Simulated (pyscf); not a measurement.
# Concerted two-bond exchange: H₄O₂Si₂ (SMILES O1[SiH2]O[SiH2]1) + HF (SMILES F) -> HO–SiH₂–O–SiH₂–F (SMILES O[SiH2]O[SiH2]F)

Gas phase, singlet surface, charge 0. Bonds broken: Si1–O2, F9–H10. Bonds formed: Si1–F9, O2–H10. Optimised with ωB97X-D3(BJ)/def2-SVP in PySCF.

Transition state (Å):

```xyz
10

Si    -1.7291     0.5485     0.1023
O      0.0880     0.2785     0.2358
Si     0.0801    -0.8199    -1.0840
O     -1.5455    -0.5897    -1.2216
H     -2.6262    -0.1786     1.0223
H     -2.2175     1.7601    -0.5857
H      0.5175    -2.1673    -0.6508
H      0.9116    -0.3101    -2.1988
F     -1.0229     1.5932     1.5440
H     -0.0398     1.0166     1.0971
```

One imaginary mode, 843i cm⁻¹; descent along it reached the two sides named, in the forms told below.

```tsv
bond	change	reactant side (Å)	saddle	product side
Si1–O2	breaks	1.724	1.842	3.3
F9–H10	breaks	0.942	1.224	4.4
Si1–F9	forms	2.7	1.915	1.623
O2–H10	forms	1.722	1.142	0.961
```

Electronic energies relative to the separated reactants (kcal/mol):

| level | barrier | reaction energy | reverse barrier |
|---|---|---|---|
| ωB97X-D3(BJ)/def2-TZVP | 6.8 | -41.0 | 47.8 |
| PBE/def2-TZVP | 3.2 | -39.5 | 42.7 |
| r²SCAN/def2-TZVP | 3.8 | -42.8 | 46.6 |
| B3LYP-D3(BJ)/def2-TZVP | 6.2 | -44.0 | 50.1 |
| PBE0-D3(BJ)/def2-TZVP | 5.0 | -41.2 | 46.2 |
| M06-2X/def2-TZVP | 6.1 | -43.3 | 49.4 |
| ωB97M-D3(BJ)/def2-TZVP | 6.2 | -42.3 | 48.5 |
| HF/def2-TZVP | 21.3 | -44.6 | 65.9 |

With ωB97M-D3(BJ)/def2-TZVP energies and thermal terms (ideal gas, 1 atm, RRHO with modes under 100 cm⁻¹ raised to 100, one conformer, R ln 2 for chiral ones without a mode under 150 cm⁻¹), in kcal/mol:

```csv
T (K),ΔH‡,ΔG‡,ΔH,ΔG
298,5.2,14.4,-40.2,-32.6
600,4.9,23.9,-39.9,-25.0
900,5.0,33.5,-39.3,-17.7
1200,5.4,42.9,-38.6,-10.6
```

On the reactant side the descent ends in a complex of HF hydrogen-bonded to a ring oxygen, 7.7 kcal/mol under the separated species and 14.5 kcal/mol under the saddle at ωB97X-D3(BJ)/def2-TZVP. The four-membered ring of H₄O₂Si₂ (SMILES O1[SiH2]O[SiH2]1) is closed by Si–O bonds; its two Si atoms sit close together across the ring without a dative bond. This is the saddle that the search found; another between the same sides may lie lower.
